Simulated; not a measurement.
The molecule SH, multiplicity 2 (the spin of the measured ground state).

D_e counts from the fitted minimum to each atom's lowest state at the same level, without counterpoise.

Cores are frozen in the correlated methods.

Programs: an electronic-structure code (Gaussian basis) for Hartree–Fock, density functionals and correlated methods.

```tsv
level	bond energy D_e (eV)
SVWN5/def2-TZVPP	…
PBE/def2-TZVPP	3.815
r2SCAN/def2-TZVPP	3.843
PBE0/def2-TZVPP	3.757
BHLYP/def2-TZVPP	3.717
CAM-B3LYP/def2-TZVPP	3.814
wB97M-V/def2-TZVPP	3.851
B2PLYP/def2-TZVPP	3.748
CCSD(T)/def2-TZVPP	3.677
```

What belongs in the gaps?


- SVWN5/def2-TZVPP, bond energy D_e (eV): 4.317

The program is an electronic-structure code.
